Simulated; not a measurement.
## Molecular dynamics, step by step

CHO₃ (charge -1), singlet, PBE0-D4/def2-SVPD. Settings (timestep in fs, temperature in K; T counts 9 degrees of freedom):

```yaml
hamiltonian: {xc: pbe0, dispersion: d4}
md: {n_steps: 60, timestep: 0.75, temperature: 1500, ensemble: nvt_nose_hoover, seed: 63, initial_velocities: maxwell_boltzmann}
```

Start:

| atom | x (Å) | y (Å) | z (Å) |
| --- | --- | --- | --- |
| O1 | 0.2273 | 0.3113 | -0.9626 |
| H2 | -0.3587 | -0.3541 | -1.3367 |
| O3 | -0.7036 | -0.8545 | 0.7095 |
| C4 | 0.0822 | 0.0748 | 0.4394 |
| O5 | 0.7528 | 0.8226 | 1.1504 |

```json
{"step": "0", "time (fs)": "0.00", "potential energy less the start (meV)": "0.0", "kinetic energy (meV)": "581.7", "T (K)": "1500"}
{"step": "4", "time (fs)": "3.00", "potential energy less the start (meV)": "227.2", "kinetic energy (meV)": "356.4", "T (K)": "919"}
{"step": "8", "time (fs)": "6.00", "potential energy less the start (meV)": "454.6", "kinetic energy (meV)": "130.5", "T (K)": "337"}
{"step": "12", "time (fs)": "9.00", "potential energy less the start (meV)": "382.8", "kinetic energy (meV)": "201.3", "T (K)": "519"}
{"step": "16", "time (fs)": "12.00", "potential energy less the start (meV)": "286.8", "kinetic energy (meV)": "297.7", "T (K)": "768"}
{"step": "20", "time (fs)": "15.00", "potential energy less the start (meV)": "308.9", "kinetic energy (meV)": "277.3", "T (K)": "715"}
{"step": "24", "time (fs)": "18.00", "potential energy less the start (meV)": "360.4", "kinetic energy (meV)": "227.7", "T (K)": "587"}
{"step": "28", "time (fs)": "21.00", "potential energy less the start (meV)": "291.8", "kinetic energy (meV)": "297.7", "T (K)": "768"}
{"step": "32", "time (fs)": "24.00", "potential energy less the start (meV)": "161.3", "kinetic energy (meV)": "429.7", "T (K)": "1108"}
{"step": "36", "time (fs)": "27.00", "potential energy less the start (meV)": "219.2", "kinetic energy (meV)": "374.8", "T (K)": "967"}
{"step": "40", "time (fs)": "30.00", "potential energy less the start (meV)": "458.2", "kinetic energy (meV)": "140.0", "T (K)": "361"}
{"step": "44", "time (fs)": "33.00", "potential energy less the start (meV)": "466.0", "kinetic energy (meV)": "133.3", "T (K)": "344"}
{"step": "48", "time (fs)": "36.00", "potential energy less the start (meV)": "229.7", "kinetic energy (meV)": "370.7", "T (K)": "956"}
{"step": "52", "time (fs)": "39.00", "potential energy less the start (meV)": "119.4", "kinetic energy (meV)": "485.9", "T (K)": "1253"}
{"step": "56", "time (fs)": "42.00", "potential energy less the start (meV)": "261.8", "kinetic energy (meV)": "350.3", "T (K)": "903"}
{"step": "60", "time (fs)": "45.00", "potential energy less the start (meV)": "404.6", "kinetic energy (meV)": "211.8", "T (K)": "546"}
```

Step 32, positions (Å) and forces (eV/Å):

```csv
atom,x,y,z,Fx,Fy,Fz
O1,0.236,0.305,-0.969,0.309,0.948,0.112
H2,-0.167,-0.390,-1.491,-0.407,-0.282,0.546
O3,-0.707,-0.870,0.726,0.345,1.447,-0.373
C4,0.036,0.117,0.438,0.617,-2.317,0.200
O5,0.770,0.815,1.151,-0.865,0.204,-0.486
```

Step 40, positions (Å) and forces (eV/Å):

| atom | x | y | z | Fx | Fy | Fz |
| --- | --- | --- | --- | --- | --- | --- |
| O1 | 0.258 | 0.303 | -0.957 | -1.567 | -0.440 | -0.221 |
| H2 | -0.341 | -0.405 | -1.253 | 0.421 | 0.436 | -0.484 |
| O3 | -0.668 | -0.846 | 0.702 | -3.541 | -2.906 | 1.162 |
| C4 | -0.014 | 0.123 | 0.479 | 4.010 | 0.656 | -2.823 |
| O5 | 0.757 | 0.789 | 1.117 | 0.677 | 2.254 | 2.366 |

Step 56, positions (Å) and forces (eV/Å):

```json
{"atom": "O1", "x": "0.223", "y": "0.287", "z": "-0.943", "Fx": "0.745", "Fy": "0.887", "Fz": "-0.951"}
{"atom": "H2", "x": "-0.445", "y": "-0.264", "z": "-1.352", "Fx": "-0.132", "Fy": "-0.361", "Fz": "0.215"}
{"atom": "O3", "x": "-0.732", "y": "-0.881", "z": "0.699", "Fx": "2.297", "Fy": "2.445", "Fz": "-0.653"}
{"atom": "C4", "x": "0.116", "y": "0.087", "z": "0.397", "Fx": "-1.791", "Fy": "-1.256", "Fz": "3.357"}
{"atom": "O5", "x": "0.765", "y": "0.858", "z": "1.174", "Fx": "-1.119", "Fy": "-1.715", "Fz": "-1.967"}
```

Last step (60):

| atom | x (Å) | y (Å) | z (Å) |
| --- | --- | --- | --- |
| O1 | 0.2092 | 0.2869 | -0.9479 |
| H2 | -0.4325 | -0.2442 | -1.4300 |
| O3 | -0.7378 | -0.8702 | 0.6957 |
| C4 | 0.1445 | 0.0502 | 0.3985 |
| O5 | 0.7630 | 0.8742 | 1.1862 |

Hardware: 2 CPU threads of an Arm Neoverse V1, shared host. Wall time about 70 s.
